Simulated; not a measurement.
**fcc Ag**

Computed with PBE (plane waves, PAW).

Numerical settings: plane-wave cutoff 500 eV, 18×18×1 k mesh (along the axes of the cell as run), Fermi–Dirac smearing 0.1 eV, scalar-relativistic PAW data made under PBE.

Cell: relaxed at this level.

```
Property                              Value
--------------------------------  ---------
surface energy of the (100) face  0.83 J/m²
work function of the (100) face     4.26 eV
```

The slab of 6 atoms is relaxed and unreconstructed.
